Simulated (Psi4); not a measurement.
# CH2ClN (SMILES N=CCl): SCS-OMP2/cc-pVDZ (sfX2C, fitted SCF)

What is the vertical electron affinity of CH2ClN at SCS-OMP2/cc-pVDZ (sfX2C, fitted SCF)? Input form: a Python script.

The results are computed with Psi4 1.11.

### Step 1. The molecule

CH2ClN: 5 atoms, total charge 0, spin state singlet. As SMILES, `N=CCl`. The shape is that of a PBE0-D4/def2-TZVP optimisation.

Bond lengths: N1–C2 1.247 Å, C2–Cl3 1.729 Å, N1–H4 1.019 Å, C2–H5 1.091 Å. Angles: N1–C2–Cl3 121.0°, N1–C2–H5 128.0°, Cl3–C2–H5 111.0°, C2–N1–H4 110.5°.

### Step 2. The energy at SCS-OMP2/cc-pVDZ (sfX2C, fitted SCF)

Input file job.py:

```python
import psi4

psi4.set_memory(1600000000)
psi4.set_num_threads(1)
psi4.set_output_file('output.dat', False)

geom = psi4.geometry("""
0 1
N
C 1 1.24737
Cl 2 1.729185 1 120.99915
H 1 1.018888 2 110.46376 3 -179.99394
H 2 1.090826 1 127.98924 4 0.00376
""")

options = {'basis': 'cc-pVDZ', 'scf_type': 'df', 'mp2_type': 'conv', 'relativistic': 'x2c'}
psi4.set_options(options)

energy_value = psi4.energy("scs-omp2")
print('E =', round(energy_value, 9))
for k, v in sorted(psi4.core.scalar_variables().items()):
    print(f'{k:45s} {v:18.10f}')
```

Launch:

```
python job.py
```

output.dat:

```text
Psi4 1.11 release

Relativistic analytic gradients are not implemented yet, re-routing to finite differences.

   => Loading Basis Set <=

    Name: CC-PVDZ
    Role: ORBITAL
    Keyword: BASIS

         ---------------------------------------------------------
                                   SCF
                              RHF Reference
                        1 Threads,   1525 MiB Core
         ---------------------------------------------------------

  ==> Geometry <==

    Molecular point group: c1
    Full point group: C1

    Geometry (in Angstrom), charge = 0, multiplicity = 1:

[... 95 lines left out ...]
    WARNING: The X2C and Dirac Hamiltonians have substatially different eigenvalues!
[... 27 lines left out ...]
   @DF-RHF iter   5:  -554.25141679593173   -1.96851e-04   8.89152e-05 DIIS
[... 6 lines left out ...]
   @DF-RHF iter  12:  -554.25146030962310   -2.95586e-12   5.50168e-09 DIIS
[... 38 lines left out ...]
    Total Energy =                       -554.2514603096230985
[... 95 lines left out ...]
  E_CONVERGENCE                 => 1e-06           !
[... 98 lines left out ...]
	For this energy convergence, default RMS orbital gradient is:     3.16e-07
[... 30 lines left out ...]
	MP2 Total Energy (a.u.)            :  -554.69418882583886
[... 37 lines left out ...]
	MP2 Total Energy (a.u.)            :  -554.69985710789638
[... 2 lines left out ...]
	==============================================================================
	================ OMP2 FINAL RESULTS ==========================================
	==============================================================================
	Nuclear Repulsion Energy (a.u.)    :    89.88499149865805
	SCF Energy (a.u.)                  :  -554.25146030962310
	REF Energy (a.u.)                  :  -554.24547596878051
	SCS-OMP2 Total Energy (a.u.)       :  -554.68675575596558
	SOS-OMP2 Total Energy (a.u.)       :  -554.64676437913727
	OMP2 Correlation Energy (a.u.)     :    -0.44839651011750
	Eomp2 - Eref (a.u.)                :    -0.45438085096009
	OMP2 Total Energy (a.u.)           :  -554.69985681974060
	==============================================================================

	total time  =         13 seconds =       0.22 minutes
```

Run time: 20 s. Hardware: 1 thread of Intel Xeon Platinum 8175M at 2.50GHz (Skylake/Cascade Lake), shared host; peak memory 0.29 GiB.

### Step 3. The doublet anion at the same level

Input file calc.py:

```python
import psi4

psi4.set_memory(1600000000)
psi4.set_num_threads(1)
psi4.core.set_output_file('ch2cln.out', False)

m = psi4.geometry("""
-1 2
N     -1.42636528    -1.11191485    -0.51438345
C      0.45523502     0.12509987     0.18254754
Cl     2.85934460    -1.28558068     1.88783640
H     -2.64675041     0.01209425    -1.49137186
H      0.85283340     2.12140655    -0.14286330
units bohr
""")

psi4.set_options({
    'basis': 'cc-pVDZ',
    'reference': 'uhf',
    'scf_type': 'df',
    'mp2_type': 'conv',
    'relativistic': 'x2c',
})

e, wfn = psi4.energy("scs-omp2", molecule=m, return_wfn=True)
print(f'total energy {e:.8f} hartree = {e * 27.211386:.5f} eV')
for k, v in sorted(psi4.core.scalar_variables().items()):
    print(f'{k:45s} {v:18.10f}')
```

Launch:

```
python calc.py
```

ch2cln.out:

```text
Relativistic analytic gradients are not implemented yet, re-routing to finite differences.

   => Loading Basis Set <=

    Name: CC-PVDZ
    Role: ORBITAL
    Keyword: BASIS

         ---------------------------------------------------------
                                   SCF
                              UHF Reference
                        1 Threads,   1525 MiB Core
         ---------------------------------------------------------

  ==> Geometry <==

    Molecular point group: c1
    Full point group: C1

    Geometry (in Bohr), charge = -1, multiplicity = 2:

[... 118 lines left out ...]
   @DF-UHF iter SAD:  -553.75423429530611   -5.53754e+02   0.00000e+00
[... 7 lines left out ...]
   @DF-UHF iter   8:  -554.15312264012675   -1.02955e-05   1.53651e-05 DIIS
[... 7 lines left out ...]
   @DF-UHF iter  16:  -554.15312506801683   -1.47793e-12   8.06965e-09 DIIS
[... 55 lines left out ...]
  @DF-UHF Final Energy:  -554.15312506801683
[... 59 lines left out ...]
 OEINTS: Overlap, kinetic, potential, dipole, and quadrupole integrals
[... 120 lines left out ...]
  RMS_MOGRAD_CONVERGENCE        => (empty)
[... 52 lines left out ...]
	SOS-PI-MP2 Total Energy (a.u.)     :  -554.60240690286071
[... 40 lines left out ...]
	MP2 Total Energy (a.u.)            :  -554.59724547698579
[... 2 lines left out ...]
	==============================================================================
	================ OMP2 FINAL RESULTS ==========================================
	==============================================================================
	Nuclear Repulsion Energy (a.u.)    :    89.88497623705574
	SCF Energy (a.u.)                  :  -554.15312506801683
	REF Energy (a.u.)                  :  -554.14866049779130
	SCS-OMP2 Total Energy (a.u.)       :  -554.58133393229377
	SOS-OMP2 Total Energy (a.u.)       :  -554.54070757055104
	OMP2 Correlation Energy (a.u.)     :    -0.44412040904115
	Eomp2 - Eref (a.u.)                :    -0.44858497926668
	OMP2 Total Energy (a.u.)           :  -554.59724547705798
	==============================================================================

	total time  =         33 seconds =       0.55 minutes
```

It took 41 s on 1 thread of Intel Xeon Platinum 8175M at 2.50GHz (Skylake/Cascade Lake), shared host; peak memory 0.29 GiB.

### Step 4. Outcome

At SCS-OMP2/cc-pVDZ (sfX2C, fitted SCF):

| quantity | value |
| --- | --- |
| singlet CH2ClN: total energy | -554.68676 Eh |
| singlet CH2ClN: HOMO energy (Hartree–Fock orbitals) | -11.57 eV |
| singlet CH2ClN: LUMO energy (Hartree–Fock orbitals) | 3.99 eV |
| singlet CH2ClN: HOMO–LUMO gap (Hartree–Fock orbitals) | 15.56 eV |
| singlet CH2ClN: correlation energy | -435.3 mEh |
| doublet anion: total energy | -554.58133 Eh |
| doublet anion: HOMO energy (Hartree–Fock orbitals) (highest over α and β) | 1.28 eV |
| doublet anion: LUMO energy (Hartree–Fock orbitals) (lowest over α and β) | 10.79 eV |
| doublet anion: correlation energy | -428.2 mEh |
| doublet anion: ⟨S²⟩ | 0.765 |
| vertical electron affinity (to the doublet anion) | -2.869 eV |

The anion lies 2.87 eV (66 kcal/mol) above the neutral: the electron isn't bound at this level, and such a value depends on the basis. Without diffuse functions anions come out too high. The HOMO of this anion lies above zero, so its frontier levels hang on the basis. The HOMO (doublet anion) lies at positive energy, 1.28 eV: the electron is unbound at this level or held by a compact basis; values depend on the basis.
